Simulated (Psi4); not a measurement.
# PH2 (SMILES [PH2]) at UHF/aug-cc-pVTZ (sweep point 9)

What is the vertical electron affinity of PH2 at UHF/aug-cc-pVTZ (sweep point 9)? The job is set up through a Python script.

Program for the calculation: Psi4 1.11.

**1. The system as given**

The species is PH2 (3 atoms), meant as a doublet with charge 0. SMILES: `[PH2]`. The shape is that of a PBE0-D4/def2-TZVP optimisation.

Bond lengths: P1–H2 1.424 Å, P1–H3 1.424 Å. Angles: H2–P1–H3 91.5°.

**2. A single-point energy at UHF/aug-cc-pVTZ (sweep point 9)**

Contents of job.py:

```python
import psi4

psi4.set_memory(1600000000)
psi4.set_num_threads(1)
psi4.core.set_output_file('run.log', False)

m = psi4.geometry("""
0 2
P      0.525730    -0.309370     0.258210
H      0.114640     1.051490     0.176750
H     -0.640370    -0.742120    -0.434970
symmetry c1
""")

psi4.set_options(dict(basis='aug-cc-pVTZ', reference='uhf', puream=True, scf_type='pk', maxiter=100))

e_tot, wfn = psi4.energy('scf', molecule=m, return_wfn=True)
print('E =', round(e_tot, 9))
for k, v in sorted(psi4.core.scalar_variables().items()):
    print(f'{k:45s} {v:18.10f}')
```

Launch:

```bash
$ python job.py
```

run.log:

```text
[...]
  Running in c1 symmetry.
[...]
  Nuclear repulsion =   11.408385682516982
[...]
  Multiplicity = 2
[...]
  Nalpha       = 9
  Nbeta        = 8
[...]
    Number of basis functions: 96
[...]
   @UHF iter   1:  -341.86335550338742   -4.92807e-01   1.69739e-03 ADIIS/DIIS
[...]
   @UHF iter   8:  -341.88741704753244   -4.75836e-08   3.93228e-07 DIIS
[...]
   @S^2 Observed:                7.697884659E-01
[...]
    Orbital Energies [Eh]
    ---------------------
    Alpha Occupied:
       1A    -79.960507     2A     -7.502904     3A     -5.407390
       4A     -5.393335     5A     -5.391841     6A     -0.855702
       7A     -0.522461     8A     -0.430706     9A     -0.377175
    Alpha Virtual:
      10A      0.029825    11A      0.053462    12A      0.081320
      13A      0.084911    14A      0.092059    15A      0.139252
      16A      0.167082    17A      0.170417    18A      0.196286
      19A      0.199358    20A      0.200683    21A      0.280366
      22A      0.302565    23A      0.315095    24A      0.317613
      25A      0.332050    26A      0.333101    27A      0.356522
[...]
  @UHF Final Energy:  -341.88741704753244
   => Energetics <=
    Nuclear Repulsion Energy =             11.4083856825169825
    One-Electron Energy =                -495.4379659085299181
    Two-Electron Energy =                 142.1421631784805015
    Total Energy =                       -341.8874170475323808
  UHF NO Occupations:
  HONO-2 :    7  A 1.9993236
  HONO-1 :    8  A 1.9911753
[...]
 Multipole Moments:
 ------------------------------------------------------------------------------------
     Multipole            Electronic (a.u.)      Nuclear  (a.u.)        Total (a.u.)
 ------------------------------------------------------------------------------------
 L = 1.  Multiply by 2.5417464519 to convert [e a0] to [Debye]
 Dipole X            :          1.3717338           -1.5940472           -0.2223133
 Dipole Y            :         -0.7286414            0.8467280            0.1180865
 Dipole Z            :          0.0000000            0.0000000            0.0000000
 Magnitude           :                                                    0.2517293
[...]
```

On the terminal:

```text
E = -341.887417048
CURRENT ENERGY                                   -341.8874170475
CURRENT REFERENCE ENERGY                         -341.8874170475
DD SOLVATION ENERGY                                 0.0000000000
HF KINETIC ENERGY                                 341.8465198047
HF POTENTIAL ENERGY                              -683.7339368523
HF TOTAL ENERGY                                  -341.8874170475
HF VIRIAL RATIO                                     2.0001196363
NUCLEAR REPULSION ENERGY                           11.4083856825
ONE-ELECTRON ENERGY                              -495.4379659085
PCM POLARIZATION ENERGY                             0.0000000000
PE ENERGY                                           0.0000000000
SCF ITERATION ENERGY                             -341.8874170475
SCF ITERATIONS                                      8.0000000000
SCF TOTAL ENERGY                                 -341.8874170475
TWO-ELECTRON ENERGY                               142.1421631785
```

It took 5.4 s on 1 thread of Intel Xeon at 2.70GHz, shared host; peak memory 0.54 GiB.

**3. The singlet anion at the same level**

Contents of calc.py:

```python
import psi4

psi4.set_memory(1600000000)
psi4.set_num_threads(1)
psi4.core.set_output_file('h2p.out', False)

mol = psi4.geometry("""
-1 1
P      0.525730    -0.309370     0.258210
H      0.114640     1.051490     0.176750
H     -0.640370    -0.742120    -0.434970
symmetry c1
""")

options = {'basis': 'aug-cc-pVTZ', 'puream': True, 'scf_type': 'pk'}
psi4.set_options(options)

energy_value = psi4.energy('hf', molecule=mol)
print('E =', round(energy_value, 9))
```

Launch:

```bash
$ python calc.py
```

h2p.out:

```text
[...]
  Running in c1 symmetry.
[...]
  Nuclear repulsion =   11.408385682516982
[...]
  Multiplicity = 1
[...]
  Nalpha       = 9
  Nbeta        = 9
[...]
    Number of basis functions: 96
[...]
   @RHF iter   1:  -341.80993842090720   -4.39390e-01   3.20159e-03 DIIS/ADIIS
[...]
   @RHF iter   7:  -341.88944161751522   -2.21886e-07   8.06324e-07 DIIS
[...]
    Orbital Energies [Eh]
    ---------------------
    Doubly Occupied:
       1A    -79.676655     2A     -7.218532     3A     -5.112423
       4A     -5.111715     5A     -5.111013     6A     -0.561412
       7A     -0.268492     8A     -0.165370     9A     -0.045118
[...]
  @RHF Final Energy:  -341.88944161751522
   => Energetics <=
    Nuclear Repulsion Energy =             11.4083856825169825
    One-Electron Energy =                -500.0541585893897718
    Two-Electron Energy =                 146.7563312893575187
    Total Energy =                       -341.8894416175152173
[...]
 Multipole Moments:
 ------------------------------------------------------------------------------------
     Multipole            Electronic (a.u.)      Nuclear  (a.u.)        Total (a.u.)
 ------------------------------------------------------------------------------------
 L = 1.  Multiply by 2.5417464519 to convert [e a0] to [Debye]
 Dipole X            :          1.4658024           -1.5940472           -0.1282448
 Dipole Y            :         -0.7786099            0.8467280            0.0681181
 Dipole Z            :         -0.0000000            0.0000000           -0.0000000
 Magnitude           :                                                    0.1452129
[...]
```

On the terminal:

```text
E = -341.889441618
```

It took 5.4 s on 1 thread of Intel Xeon at 2.70GHz, shared host; peak memory 0.54 GiB.

**4. Outcome**

Level: UHF/aug-cc-pVTZ (sweep point 9).

```
                                                            quantity          value
                                           doublet PH2: total energy  -341.88742 Eh
                                          doublet PH2: dipole moment         0.64 D
                     doublet PH2: HOMO energy (highest over α and β)      -10.26 eV
                      doublet PH2: LUMO energy (lowest over α and β)        0.57 eV
                                                   doublet PH2: ⟨S²⟩          0.770
                                         singlet anion: total energy  -341.88944 Eh
                                          singlet anion: HOMO energy       -1.23 eV
                                          singlet anion: LUMO energy        4.09 eV
singlet anion: HOMO–LUMO gap (to an unbound level, set by the basis)        5.32 eV
                   vertical electron affinity (to the singlet anion)       0.055 eV
```

**Reading.** At fixed nuclei the extra electron is bound by 0.06 eV (5.3 kJ/mol).
